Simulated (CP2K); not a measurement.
**CH2FNO (SMILES [H]/N=C(/O)F): RM1**

What is the vertical ionisation energy of CH2FNO at RM1? 

The calculation is run with CP2K 2026.2.

3 further runs of the same task are left out: 1 that didn't finish, 2 set aside as unsound or not needed.

## Step 1: The system as given

CH2FNO has 6 atoms, charge 0, and is taken as a singlet. SMILES: `[H]/N=C(/O)F`. The shape is that of a GFN2-xTB optimisation. This is one conformer, not always the lowest.

Bond lengths: N1–C2 1.239 Å, C2–O3 1.316 Å, C2–F4 1.350 Å, N1–H5 1.010 Å, O3–H6 0.967 Å. Angles: N1–C2–O3 125.1°, N1–C2–F4 125.4°, O3–C2–F4 109.5°, C2–N1–H5 117.0°, C2–O3–H6 109.7°.

## Step 2: Energy and forces at RM1

The input, molecule.xyz:

```xyz
6

N     -0.187860     0.928320    -0.456610
C     -0.087960    -0.234580    -0.040880
O      0.683210    -0.619820     0.954120
F     -0.750260    -1.301590    -0.536160
H     -0.818040     1.085990    -1.230060
H      1.160900     0.141690     1.309600
```

The input, run.inp:

```
&FORCE_EVAL
  METHOD Quickstep
  &DFT
    # Quickstep
    &QS
      METHOD RM1
      EPS_DEFAULT 1.0E-10
      &SE
        &COULOMB
          CUTOFF [angstrom] 50
          RC_RANGE [angstrom] 0
        &END COULOMB
        &EXCHANGE
          CUTOFF [angstrom] 50
          RC_RANGE [angstrom] 0
        &END EXCHANGE
      &END SE
    &END QS
    # isolated system
    &POISSON
      PERIODIC NONE
      POISSON_SOLVER ANALYTIC
    &END POISSON
    &SCF
      SCF_GUESS ATOMIC
      EPS_SCF 1.0E-06
      MAX_SCF 150
      ADDED_MOS 4
      &DIAGONALIZATION
        ALGORITHM STANDARD
      &END DIAGONALIZATION
      &MIXING
        METHOD DIRECT_P_MIXING
        ALPHA 0.4
      &END MIXING
    &END SCF
    # extra output
    &PRINT
      &MOMENTS
        PERIODIC F
        REFERENCE COM
        MAX_MOMENT 1
      &END MOMENTS
      &MO ON
        ENERGIES T
        OCCUPATION_NUMBERS T
        NDIGITS 6
        &EACH
          QS_SCF 0
        &END EACH
        ADD_LAST NUMERIC
      &END MO
      &HIRSHFELD OFF
      &END HIRSHFELD
    &END PRINT
  &END DFT
  &SUBSYS
    &CELL
      ABC 18 18.4 18.5
      PERIODIC NONE
    &END CELL
    &TOPOLOGY
      COORD_FILE_NAME molecule.xyz
      COORD_FILE_FORMAT XYZ
      &CENTER_COORDINATES
      &END CENTER_COORDINATES
    &END TOPOLOGY
  &END SUBSYS
  &PRINT
    &FORCES ON
    &END FORCES
  &END PRINT
&END FORCE_EVAL

&GLOBAL
  PROJECT_NAME run
  RUN_TYPE ENERGY_FORCE
  PRINT_LEVEL MEDIUM
&END GLOBAL
```

Launch:

```console
$ OMP_NUM_THREADS=1 cp2k.psmp -i run.inp -o run.out
```

The log of the run:

```text
CP2K| version string:                                       CP2K version 2026.2
[...]
 GLOBAL| Method name                                                        CP2K
[...]
 GLOBAL| Run type                                                   ENERGY_FORCE
[...]
                             - Atoms:                                          6
[...]
                             - Spherical basis functions:                     18
[...]
 Number of electrons:                                                         24
[...]
     1 P_Mix/Diag. 0.40E+00    0.0     0.70404090       -37.4818051268 -3.75E+01
[...]
    17 DIIS/Diag.  0.27E-06    0.0     0.00000031       -42.8823368949 -3.18E-12
  *** SCF run converged in    17 steps ***
  Core-core repulsion energy [eV]:                           1582.94572631977849
  Core Hamiltonian energy [eV]:                             -1950.62061071978042
  Two-electron integral energy [eV]:                        -1598.42569102789571
  Electronic energy [eV]:                                   -2749.83345623372816
  Total energy [eV]:                                        -1166.88772991394990
  Atomic reference energy [eV]:                              1163.74361429124360
  Heat of formation [kcal/mol]:                               -72.50503445099561
[...]
 SE_DIPOLE| Moment [Debye]         -0.22716002      -0.66385824      -0.08660901
 SE_DIPOLE| Derivative [a.u.]       0.00000000       0.00000000       0.00000000
 ENERGY| Total FORCE_EVAL ( QS ) energy [hartree]            -42.882336894924521
 FORCES| Atomic forces [hartree/bohr]
 FORCES|   Atom     x               y               z               |f|
 FORCES|      1 -2.72096372E-03  7.96053092E-02 -2.36692380E-02   8.30941739E-02
 FORCES|      2 -3.47806168E-02 -7.13925783E-02 -2.21433844E-02   8.24434413E-02
 FORCES|      3  2.29903976E-02 -2.50803741E-02  3.31845285E-02   4.75267975E-02
 FORCES|      4  1.61240636E-02  7.08778159E-03  1.69675145E-02   2.44564638E-02
 FORCES|      5 -4.15086899E-03  7.06332160E-03 -6.61253942E-03   1.05283381E-02
 FORCES|      6  2.53798834E-03  2.71653993E-03  2.27311888E-03   4.35752722E-03
 FORCES| Sum     2.91433544E-16  1.22124533E-15  6.93889390E-16
 FORCES| Total atomic force                                       1.43452297E-15
[...]
```

Run time: 0.28 s. Hardware: 1 thread of Arm Neoverse V1, shared host.

## Step 3: The doublet cation

molecule.xyz is that of step 2.

The input, run.inp:

```
&GLOBAL
    PROJECT_NAME run
    RUN_TYPE ENERGY_FORCE
    PRINT_LEVEL MEDIUM
&END GLOBAL

&FORCE_EVAL
    METHOD Quickstep
    &DFT
        CHARGE 1
        MULTIPLICITY 2
        UKS T
        &QS
            METHOD RM1
            EPS_DEFAULT 1.0E-10
            &SE
                &COULOMB
                    CUTOFF [angstrom] 50
                    RC_RANGE [angstrom] 0
                &END COULOMB
                &EXCHANGE
                    CUTOFF [angstrom] 50
                    RC_RANGE [angstrom] 0
                &END EXCHANGE
            &END SE
        &END QS
        &POISSON
            PERIODIC NONE
            POISSON_SOLVER ANALYTIC
        &END POISSON
        &SCF
            SCF_GUESS ATOMIC
            EPS_SCF 1.0E-06
            MAX_SCF 40
            &OT
                MINIMIZER DIIS
                PRECONDITIONER FULL_SINGLE_INVERSE
            &END OT
            &OUTER_SCF
                EPS_SCF 1.0E-06
                MAX_SCF 5
            &END OUTER_SCF
        &END SCF
        &PRINT
            &MOMENTS
                PERIODIC F
                REFERENCE COM
                MAX_MOMENT 1
            &END MOMENTS
            &MO_CUBES
                NLUMO 5
                NHOMO -1
                WRITE_CUBE F
            &END MO_CUBES
            &HIRSHFELD OFF
            &END HIRSHFELD
        &END PRINT
    &END DFT
    &SUBSYS
        &CELL
            ABC 18 18.4 18.5
            PERIODIC NONE
        &END CELL
        &TOPOLOGY
            COORD_FILE_NAME molecule.xyz
            COORD_FILE_FORMAT XYZ
            &CENTER_COORDINATES
            &END CENTER_COORDINATES
        &END TOPOLOGY
    &END SUBSYS
    &PRINT
        &FORCES ON
        &END FORCES
    &END PRINT
&END FORCE_EVAL
```

Launch:

```console
$ OMP_NUM_THREADS=1 cp2k.psmp -i run.inp -o run.out
```

The log of the run:

```text
CP2K| version string:                                       CP2K version 2026.2
[...]
 GLOBAL| Method name                                                        CP2K
[...]
 GLOBAL| Run type                                                   ENERGY_FORCE
[...]
                             - Atoms:                                          6
[...]
                             - Spherical basis functions:                     18
[...]
 Number of electrons:                                                         12
[...]
     1 OT DIIS     0.80E-01    0.0     0.24296430       -37.8708635910 -3.79E+01
[...]
    30 OT DIIS     0.80E-01    0.0     0.00000083       -42.4819497419 -1.86E-10
  *** SCF run converged in    30 steps ***
  Core-core repulsion energy [eV]:                           1582.94572631977849
  Core Hamiltonian energy [eV]:                             -1888.75922564471034
  Two-electron integral energy [eV]:                        -1700.35828415491960
  Electronic energy [eV]:                                   -2738.93836772217037
  Total energy [eV]:                                        -1155.99264140239188
  Atomic reference energy [eV]:                              1163.74361429124360
  Heat of formation [kcal/mol]:                               178.74169520879317
[...]
 SE_DIPOLE| Moment [Debye]         -0.35782482      -4.42493344       0.73060250
 SE_DIPOLE| Derivative [a.u.]       0.00000000       0.00000000       0.00000000
 *** WARNING in qs_scf_post_se.F:140 :: Printing of MO cube files not ***
 *** implemented for Semi-Empirical method.                           ***
 ENERGY| Total FORCE_EVAL ( QS ) energy [hartree]            -42.481949741969643
 FORCES| Atomic forces [hartree/bohr]
 FORCES|   Atom     x               y               z               |f|
 FORCES|      1 -5.35259793E-02  6.52286620E-02 -7.89655911E-02   1.15565451E-01
 FORCES|      2  1.36010996E-02 -1.37090475E-01  5.09594311E-02   1.46886527E-01
 FORCES|      3  3.01449599E-03 -1.91673972E-02  8.45362836E-03   2.11645962E-02
 FORCES|      4  2.16532552E-02  4.16119255E-02  1.45423971E-02   4.91110692E-02
 FORCES|      5  3.47045205E-03  4.56558203E-02 -7.72435307E-03   4.64345087E-02
 FORCES|      6  1.17866764E-02  3.76146404E-03  1.27344876E-02   1.77550423E-02
 FORCES| Sum     1.17961196E-15  8.88178420E-16  1.38777878E-17
 FORCES| Total atomic force                                       1.47666444E-15
[...]
```

It took 1.3 s on 1 thread of Arm Neoverse V1, shared host.

## Step 4: What came out

At RM1:

```
                                                 quantity           value
                             singlet CH2FNO: total energy    -42.88234 Eh
                            singlet CH2FNO: dipole moment          0.71 D
                              singlet CH2FNO: HOMO energy       -11.75 eV
                              singlet CH2FNO: LUMO energy         1.04 eV
                            singlet CH2FNO: HOMO–LUMO gap        12.80 eV
singlet CH2FNO: heat of formation at this unrelaxed shape  -72.5 kcal/mol
                 singlet CH2FNO: largest force on an atom      4.273 eV/Å
                             doublet cation: total energy    -42.48195 Eh
doublet cation: heat of formation at this unrelaxed shape  178.7 kcal/mol
                 doublet cation: largest force on an atom      7.553 eV/Å
       vertical ionisation energy (to the doublet cation)       10.895 eV
```

In words: The vertical ionisation energy comes to 10.90 eV (251 kcal/mol). The largest force (singlet CH2FNO) is 4.27 eV/Å: the shape isn't a stationary point for this species at this level.
